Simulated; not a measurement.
We consider wurtzite AgI, described by r²SCAN (PAW).

Run with plane-wave cutoff 560 eV, 12×12×6 k mesh (along the axes of the cell as run), Fermi–Dirac smearing 0.01 eV, no spin polarisation, scalar-relativistic PAW data made under PBE.

Results at a series of volumes:

```csv
V (Å³/atom),E − E_lowest (meV/atom),P (GPa)
34.149,5.63,1.321
34.861,1.35,0.620
35.572,0.00,0.002
36.283,1.22,-0.543
36.995,4.72,-1.023
```

Question: Estimate the bulk modulus from the pressures at 34.861 and 36.283 Å³/atom, and compare it with a fit to all energies.

Answer: B = −V dP/dV. Between V = 34.861 and 36.283 Å³/atom, dP/dV = (-0.543 − (0.620))/(36.283 − 34.861) = -0.818 GPa per Å³/atom; at the midpoint 35.572 Å³/atom this gives B ≈ 29.1 GPa. The third-order Birch–Murnaghan fit gives V0 = 35.575 Å³/atom, B0 = 29.0 GPa, B′ = 5.3, which lies within 1 % of that estimate.

Shape and atoms are relaxed at each volume.

Spin–orbit coupling is not included.

The program is a quantum-chemistry and plane-wave code.
